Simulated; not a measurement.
Zinc-blende AgI (metastable phase) was calculated with r²SCAN (PAW).

Numerical settings: plane-wave cutoff 500 eV, 4×6×1 k mesh (along the axes of the cell as run), gaussian smearing 0.02 eV, scalar-relativistic PAW data made under PBE.

Estimate the surface energy of the (110) face and ionisation potential of the slab that the calculation returns.


- surface energy of the (110) face: 0.11 J/m²
- ionisation potential of the slab: 5.89 eV

The slab of 16 atoms is relaxed and unreconstructed.

Spin–orbit coupling is not included.
